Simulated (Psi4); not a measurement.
# One shape, several levels: doublet [H2O2]+

We compute a comparison of 5 runs (U-r2SCAN/def2-TZVPP, U-revPBE/def2-TZVPP, UB3LYP/def2-TZVPP, UBHLYP/def2-TZVPP, UTPSS/def2-TZVPP) of doublet [H2O2]+. 

The calculation is run with Psi4 1.11.

### 1 The molecule

[H2O2]+ has 4 atoms, charge +1, and is taken as a doublet. SMILES of the parent species: `OO`. The shape is that of a PBE0-D4/def2-TZVP optimisation. That shape belongs to the parent species and isn't relaxed for this state.

Bond lengths: O1–O2 1.426 Å, O1–H3 0.965 Å, O2–H4 0.965 Å. Angles: O1–O2–H4 101.1°, O2–O1–H3 101.1°.

### 2 Energy and gradient at U-r2SCAN/def2-TZVPP (run 1)

h2o2.xyz reads:

```xyz
4
H2O2
O     -0.486800    -0.581100     0.030600
O      0.048300     0.728400     0.206900
H      0.186400    -1.117000     0.467400
H      0.252100     0.969800    -0.704900
```

calc.py reads:

```python
import psi4

psi4.set_memory(1600000000)
psi4.set_num_threads(1)
psi4.core.set_output_file('psi4.out', False)

with open('h2o2.xyz') as f:
    atoms = ''.join(f.readlines()[2:])
molecule = psi4.geometry('1 2\n' + atoms + 'symmetry c1')

options = {'basis': 'def2-TZVPP', 'reference': 'uks', 'puream': True, 'e_convergence': 1e-09, 'd_convergence': 1e-08, 'scf_type': 'pk', 'dft_radial_points': 99, 'dft_spherical_points': 590, 'maxiter': 200}
psi4.set_options(options)

e_tot, wfn = psi4.gradient("r2scan", molecule=molecule, return_wfn=True)
psi4.oeprop(wfn, "MAYER_INDICES", "MULLIKEN_CHARGES", "LOWDIN_CHARGES")
print('gradient / Eh bohr^-1')
print(e_tot.np.round(6))
print(f'energy = {wfn.energy():.10f} Eh')
```

Launch:

```
python calc.py
```

psi4.out:

```text
[...]
  Running in c1 symmetry.
[...]
  Nuclear repulsion =   37.283118773714371
[...]
  Multiplicity = 2
[...]
  Nalpha       = 9
  Nbeta        = 8
[...]
    Number of basis functions: 90
[...]
   @UKS iter   1:  -151.11183838953249    2.48754e-02   2.62757e-03 DIIS/ADIIS
[...]
   @UKS iter  11:  -151.12894151415108   -1.05160e-11   4.55618e-09 DIIS
[...]
   @S^2 Observed:                7.540265033E-01
[...]
  @UKS Final Energy:  -151.12894151415108
   => Energetics <=
    Nuclear Repulsion Energy =             37.2831187737143708
    One-Electron Energy =                -275.1990270373824501
    Two-Electron Energy =                 104.1747804776321118
    DFT Exchange-Correlation Energy =     -17.3878137281151126
    Empirical Dispersion Energy =           0.0000000000000000
    VV10 Nonlocal Energy =                  0.0000000000000000
    Total Energy =                       -151.1289415141510801
[...]
 Multipole Moments:
 ------------------------------------------------------------------------------------
     Multipole            Electronic (a.u.)      Nuclear  (a.u.)        Total (a.u.)
 ------------------------------------------------------------------------------------
 L = 1.  Multiply by 2.5417464519 to convert [e a0] to [Debye]
 Dipole X            :         -0.1280283            0.7731780            0.6451496
 Dipole Y            :          0.0430015           -0.2596362           -0.2166347
 Dipole Z            :          0.0693566           -0.4187680           -0.3494114
 Magnitude           :                                                    0.7650078
[...]
  -Total Gradient:
     Atom            X                  Y                   Z
    ------   -----------------  -----------------  -----------------
       1       -0.012193239647    -0.065573394648     0.031358504988
       2        0.002004261942     0.068998358663    -0.025834932134
       3       -0.007156485823     0.016170581387    -0.036442321199
       4        0.017326816806    -0.019589270478     0.030928850371
[...]
  Mulliken Charges: (a.u.)
   Center  Symbol    Alpha    Beta     Spin     Total
       1     O     4.16609  3.66984  0.49625  0.16407
       2     O     4.16608  3.66983  0.49625  0.16408
       3     H     0.33391  0.33016  0.00375  0.33592
       4     H     0.33391  0.33016  0.00375  0.33592
   Total alpha =  9.00000, Total beta =  8.00000, Total charge =  1.00000
  Lowdin Charges: (a.u.)
   Center  Symbol    Alpha    Beta     Spin     Total
       1     O     3.96352  3.49657  0.46695  0.53992
       2     O     3.96352  3.49657  0.46695  0.53992
[...]
```

Standard output:

```text
gradient / Eh bohr^-1
[[-0.012193 -0.065573  0.031359]
 [ 0.002004  0.068998 -0.025835]
 [-0.007156  0.016171 -0.036442]
 [ 0.017327 -0.019589  0.030929]]
energy = -151.1289415142 Eh
```

Wall time 44 s (1 thread of AMD EPYC 7B13 (Zen 3), shared host); peak memory 0.8 GiB.

### 3 Energy and gradient at U-revPBE/def2-TZVPP (run 2)

h2o2.py reads:

```python
import psi4

psi4.set_memory('1600 MB')
psi4.set_num_threads(1)
psi4.core.set_output_file('h2o2.out', False)

m = psi4.geometry("""
1 2
O     -0.486800    -0.581100     0.030600
O      0.048300     0.728400     0.206900
H      0.186400    -1.117000     0.467400
H      0.252100     0.969800    -0.704900
units angstrom
symmetry c1
""")

psi4.set_options({
    'basis': 'def2-TZVPP',
    'reference': 'uks',
    'puream': True,
    'e_convergence': 1e-09,
    'd_convergence': 1e-08,
    'scf_type': 'pk',
    'dft_radial_points': 99,
    'dft_spherical_points': 590,
    'maxiter': 200,
})

energy_value, wavefunction = psi4.gradient('revpbe', return_wfn=True)
print('gradient / Eh bohr^-1')
print(energy_value.np.round(6))
print(f'energy = {wavefunction.energy():.10f} Eh')
```

Launch:

```
python h2o2.py
```

h2o2.out:

```text
[...]
  Running in c1 symmetry.
[...]
  Nuclear repulsion =   37.283118773714371
[...]
  Multiplicity = 2
[...]
  Nalpha       = 9
  Nbeta        = 8
[...]
    Number of basis functions: 90
[...]
   @UKS iter   1:  -151.15193708158591    5.58288e-02   2.85720e-03 DIIS/ADIIS
[...]
   @UKS iter  11:  -151.17115082626628   -1.56319e-12   1.63272e-09 DIIS
[...]
   @S^2 Observed:                7.519634192E-01
[...]
  @UKS Final Energy:  -151.17115082626628
   => Energetics <=
    Nuclear Repulsion Energy =             37.2831187737143708
    One-Electron Energy =                -275.1572407613618907
    Two-Electron Energy =                 104.1290896517675151
    DFT Exchange-Correlation Energy =     -17.4261184903862691
    Empirical Dispersion Energy =           0.0000000000000000
    VV10 Nonlocal Energy =                  0.0000000000000000
    Total Energy =                       -151.1711508262662846
[...]
 Multipole Moments:
 ------------------------------------------------------------------------------------
     Multipole            Electronic (a.u.)      Nuclear  (a.u.)        Total (a.u.)
 ------------------------------------------------------------------------------------
 L = 1.  Multiply by 2.5417464519 to convert [e a0] to [Debye]
 Dipole X            :         -0.1422618            0.7731780            0.6309162
 Dipole Y            :          0.0477813           -0.2596362           -0.2118549
 Dipole Z            :          0.0770657           -0.4187680           -0.3417023
 Magnitude           :                                                    0.7481298
[...]
  -Total Gradient:
     Atom            X                  Y                   Z
    ------   -----------------  -----------------  -----------------
       1       -0.001004171815    -0.055235352933     0.035177203896
       2       -0.001147702951     0.055961541213    -0.034006629308
       3       -0.012560353245     0.020752096847    -0.038851505798
       4        0.014712135767    -0.021478253492     0.037680979782
[...]
```

On the terminal:

```text
gradient / Eh bohr^-1
[[-0.001004 -0.055235  0.035177]
 [-0.001148  0.055962 -0.034007]
 [-0.01256   0.020752 -0.038852]
 [ 0.014712 -0.021478  0.037681]]
energy = -151.1711508263 Eh
```

Run time: 19 s. Hardware: 1 thread of AMD EPYC 7B13 (Zen 3), shared host; peak memory 0.88 GiB.

Runs 3 to 4 aren't shown in full; the table further down has their settings and results.

### 4 Energy and forces at UTPSS/def2-TZVPP (run 5)

h2o2.xyz is that of step 2.

job.py reads:

```python
import psi4

psi4.set_memory('1600 MB')
psi4.set_num_threads(1)
psi4.core.set_output_file('output.dat', False)

with open('h2o2.xyz') as f:
    atoms = ''.join(f.readlines()[2:])
geom = psi4.geometry('1 2\n' + atoms + 'symmetry c1\nno_reorient\nno_com')

options = {'basis': 'def2-TZVPP', 'reference': 'uks', 'puream': True, 'e_convergence': 1e-09, 'd_convergence': 1e-08, 'scf_type': 'pk', 'dft_radial_points': 99, 'dft_spherical_points': 590, 'maxiter': 200}
psi4.set_options(options)

E = psi4.gradient("tpss")
print('gradient / Eh bohr^-1')
print(E.np.round(6))
for k, v in sorted(psi4.core.scalar_variables().items()):
    print(f'{k:45s} {v:18.10f}')
```

Launch:

```
python job.py
```

output.dat:

```text
[...]
  Running in c1 symmetry.
[...]
  Nuclear repulsion =   37.283118773714371
[...]
  Multiplicity = 2
[...]
  Nalpha       = 9
  Nbeta        = 8
[...]
    Number of basis functions: 90
[...]
   @UKS iter   1:  -151.20633672224020    3.99457e-02   2.94513e-03 DIIS/ADIIS
[...]
   @UKS iter  11:  -151.22663524529281   -4.23483e-12   2.22932e-09 DIIS
[...]
   @S^2 Observed:                7.526019308E-01
[...]
  @UKS Final Energy:  -151.22663524529281
   => Energetics <=
    Nuclear Repulsion Energy =             37.2831187737143708
    One-Electron Energy =                -275.2233947214599539
    Two-Electron Energy =                 104.2043987712196440
    DFT Exchange-Correlation Energy =     -17.4907580687668727
    Empirical Dispersion Energy =           0.0000000000000000
    VV10 Nonlocal Energy =                  0.0000000000000000
    Total Energy =                       -151.2266352452928118
[...]
 Multipole Moments:
 ------------------------------------------------------------------------------------
     Multipole            Electronic (a.u.)      Nuclear  (a.u.)        Total (a.u.)
 ------------------------------------------------------------------------------------
 L = 1.  Multiply by 2.5417464519 to convert [e a0] to [Debye]
 Dipole X            :          6.0751069           -5.8005143            0.2745926
 Dipole Y            :         -2.0408384            1.9486856           -0.0921528
 Dipole Z            :         -3.2903803            3.1416697           -0.1487106
 Magnitude           :                                                    0.3255888
[...]
  -Total Gradient:
     Atom            X                  Y                   Z
    ------   -----------------  -----------------  -----------------
       1       -0.003271139766    -0.056008656899     0.034358164486
       2       -0.001105083997     0.057481696563    -0.031982858205
       3       -0.011037275901     0.019763727148    -0.038313039664
       4        0.015412727246    -0.021236505510     0.035938152412
[...]
```

On the terminal:

```text
gradient / Eh bohr^-1
[[-0.003271 -0.056009  0.034358]
 [-0.001105  0.057482 -0.031983]
 [-0.011037  0.019764 -0.038313]
 [ 0.015413 -0.021237  0.035938]]
CURRENT ENERGY                                   -151.2266352453
CURRENT REFERENCE ENERGY                         -151.2266352453
DD SOLVATION ENERGY                                 0.0000000000
DFT FUNCTIONAL TOTAL ENERGY                      -151.2266352453
DFT TOTAL ENERGY                                 -151.2266352453
DFT VV10 ENERGY                                     0.0000000000
DFT XC ENERGY                                     -17.4907580688
GRID ELECTRONS ALPHA                                9.0000000004
GRID ELECTRONS BETA                                 7.9999999969
GRID ELECTRONS TOTAL                               16.9999999972
NUCLEAR REPULSION ENERGY                           37.2831187737
ONE-ELECTRON ENERGY                              -275.2233947215
PCM POLARIZATION ENERGY                             0.0000000000
PE ENERGY                                           0.0000000000
SCF ITERATION ENERGY                             -151.2266352453
SCF ITERATIONS                                     11.0000000000
SCF TOTAL ENERGY                                 -151.2266352453
TWO-ELECTRON ENERGY                               104.2043987712
XC GRID RADIAL POINTS                              99.0000000000
XC GRID SPHERICAL POINTS                          590.0000000000
XC GRID TOTAL POINTS                           226197.0000000000
```

It took 49 s on 1 thread of AMD EPYC 7B13 (Zen 3), shared host; peak memory 0.8 GiB.

### 5 Overview of the runs

```
run                level  energy (Eh)  HOMO energy (eV)  LUMO energy (eV)   ⟨S²⟩  wall time
  1  U-r2SCAN/def2-TZVPP  -151.128942            -17.58            -15.90  0.754       44 s
  2  U-revPBE/def2-TZVPP  -151.171151            -17.30            -16.05  0.752       19 s
  3    UB3LYP/def2-TZVPP  -151.198119            -18.78            -15.20  0.754       20 s
  4    UBHLYP/def2-TZVPP  -151.107365            -20.42            -13.37  0.759       19 s
  5     UTPSS/def2-TZVPP  -151.226635            -17.43            -15.93  0.753       49 s
```

### 6 Outcome

| quantity | value |
| --- | --- |
| run 5: total energy | -151.22664 Eh |
| run 5: HOMO energy (highest over α and β) | -17.43 eV |
| run 5: LUMO energy (lowest over α and β) | -15.93 eV |
| run 5: ⟨S²⟩ | 0.753 |
| run 5: largest force on an atom | 3.383 eV/Å |

In words: Totals of different functionals can't be ranked against each other. All runs together took 2.5 min, the longest 49 s.
